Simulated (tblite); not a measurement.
# C2H6Si (SMILES [H][Si]([H])([H])C=C): GFN1-xTB

What is the vertical singlet–triplet gap of C2H6Si at GFN1-xTB? The job is set up through an ASE script.

The results are computed with tblite 0.8.0.

13 further runs of the same task are left out: 13 set aside as unsound or not needed.

## 1. The structure to begin with

C2H6Si: 9 atoms, total charge 0, spin state singlet. SMILES: `[H][Si]([H])([H])C=C`. The coordinates come from a GFN2-xTB relaxation.

Bond lengths: Si1–C2 1.884 Å, C2–C3 1.324 Å, C2–H4 1.084 Å, C3–H5 1.079 Å, C3–H6 1.081 Å, Si1–H7 1.465 Å, Si1–H8 1.464 Å, Si1–H9 1.465 Å. Some angles: Si1–C2–C3 124.3°, Si1–C2–H4 117.8°, C3–C2–H4 117.9°, C2–Si1–H7 109.8°, C2–Si1–H8 108.5°, C2–Si1–H9 109.8°, C2–C3–H5 121.6°, C2–C3–H6 122.8°, H7–Si1–H8 109.8°, H7–Si1–H9 109.2°.

## 2. Energy and forces at GFN1-xTB

job.py

```python
import json
import numpy as np
from ase import Atoms
from tblite.ase import TBLite
from ase.units import Hartree
from ase.units import Debye

mol = Atoms(
    symbols=["Si", "C", "C", "H", "H", "H", "H", "H", "H"],
    positions=[
        [-0.176760, 0.316070, -1.261420],
        [-0.191950, 0.308490, 0.622900],
        [0.365850, -0.631300, 1.369960],
        [-0.690650, 1.127900, 1.127610],
        [0.875990, -1.474390, 0.930930],
        [0.342230, -0.611560, 2.450050],
        [1.205630, 0.321280, -1.746530],
        [-0.869240, 1.519950, -1.725950],
        [-0.861100, -0.876430, -1.767560],
    ],
)
start = mol.get_positions()

mol.calc = TBLite(
    method="GFN1-xTB",
    charge=0,
    multiplicity=1,
    accuracy=0.1,
    spin_polarization=1.0,
    verbosity=0,
)
print(f"E: {mol.get_potential_energy() / Hartree:.6f} Eh")
print(f"Dipole: {np.linalg.norm(mol.get_dipole_moment()) / Debye:.4f} D")
for a, q in zip(mol, mol.get_charges()):
    print(f"{a.symbol}{a.index + 1} {q:+.4f}")
print("Forces (eV/angstrom):")
for a, F in zip(mol, mol.get_forces()):
    print(f"{a.symbol:<2} {F[0]:11.6f} {F[1]:11.6f} {F[2]:11.6f}")
json.dump(dict(energy=mol.get_potential_energy(), forces=mol.get_forces().tolist(), dipole=mol.get_dipole_moment().tolist(), charges=mol.get_charges().tolist(),
               symbols=mol.get_chemical_symbols(), start=start.tolist(), final=mol.positions.tolist()), open("results.json", "w"))
```

On the command line:

```console
$ python job.py
```

The program printed:

```text
E: -9.278276 Eh
Dipole: 1.0197 D
Si1 +0.2367
C2 -0.1202
C3 -0.0125
H4 +0.0437
H5 +0.0312
H6 +0.0296
H7 -0.0693
H8 -0.0701
H9 -0.0693
Forces (eV/angstrom):
Si    0.010519   -0.017926   -0.045423
C    -0.299373    0.516690   -0.999889
C     0.249901   -0.434317    0.457271
H    -0.120609    0.197042    0.335333
H     0.125670   -0.199567    0.003660
H     0.027520   -0.048142    0.171510
H    -0.230112   -0.016348    0.023678
H     0.109954   -0.191884    0.027998
H     0.126531    0.194451    0.025862
```

Run time: 0.35 s. Hardware: 1 thread of Intel Xeon at 2.70GHz, shared host.

## 3. The triplet

xtb_job.py

```python
import json
import numpy as np
from ase import Atoms
from ase.units import Bohr
from tblite.ase import TBLite
from ase.units import kcal, mol as mol_
from ase.units import Debye

system = Atoms(["Si", "C", "C", "H", "H", "H", "H", "H", "H"], positions=Bohr * np.array([
    [-0.334028, 0.597286, -2.383738],
    [-0.362733, 0.582962, 1.177110],
    [0.691356, -1.192984, 2.588849],
    [-1.305139, 2.131422, 2.130874],
    [1.655381, -2.786193, 1.759203],
    [0.646721, -1.155681, 4.629923],
    [2.278311, 0.607131, -3.300463],
    [-1.642626, 2.872289, -3.261573],
    [-1.627243, -1.656213, -3.340204],
]))
start = system.get_positions()

system.calc = TBLite(
    method="GFN1-xTB",
    multiplicity=3,
    accuracy=0.1,
    spin_polarization=1.0,
    verbosity=0,
)
print(f"E: {system.get_potential_energy() / (kcal / mol_):.6f} kcal/mol")
print(f"Dipole: {np.linalg.norm(system.get_dipole_moment()) / Debye:.4f} D")
print("Charges:", np.round(system.get_charges(), 4))
print("Forces (eV/angstrom):")
for a, F in zip(system, system.get_forces()):
    print(f"{a.symbol:<2} {F[0]:11.6f} {F[1]:11.6f} {F[2]:11.6f}")
json.dump(dict(energy=system.get_potential_energy(), forces=system.get_forces().tolist(), dipole=system.get_dipole_moment().tolist(), charges=system.get_charges().tolist(),
               symbols=system.get_chemical_symbols(), start=start.tolist(), final=system.positions.tolist()), open("results.json", "w"))
```

On the command line:

```console
$ python xtb_job.py
```

The program printed:

```text
E: -5724.567159 kcal/mol
Dipole: 0.2478 D
Charges: [ 0.2277 -0.0741 -0.1168  0.057   0.0388  0.0505 -0.0574 -0.0694 -0.0563]
Forces (eV/angstrom):
Si   -0.192408    0.350887    0.674313
C    -3.181498    5.407738   -5.131194
C     3.291709   -5.563766    4.169383
H    -0.200813    0.299157   -0.043611
H     0.136413   -0.257179    0.079737
H     0.003096    0.028883    0.126048
H    -0.114877   -0.109763    0.000829
H     0.108170   -0.197288    0.119419
H     0.150208    0.041332    0.005076
```

It took 0.35 s on 1 thread of Intel Xeon at 2.70GHz, shared host.

## 4. Results

At GFN1-xTB:

| quantity | value |
| --- | --- |
| singlet: total energy | -9.27828 Eh |
| singlet: dipole moment | 1.02 D |
| singlet: largest force on an atom | 1.165 eV/Å |
| triplet: total energy | -9.12268 Eh |
| triplet: dipole moment | 0.25 D |
| triplet: largest force on an atom | 8.105 eV/Å |
| vertical energy of the triplet above the singlet | 4.234 eV |

At this shape the triplet lies 4.23 eV (409 kJ/mol) above the singlet. The largest force (singlet) is 1.16 eV/Å: the shape isn't a stationary point for this species at this level. Mulliken charges (triplet) run from -0.12 on C3 to +0.23 on Si1.
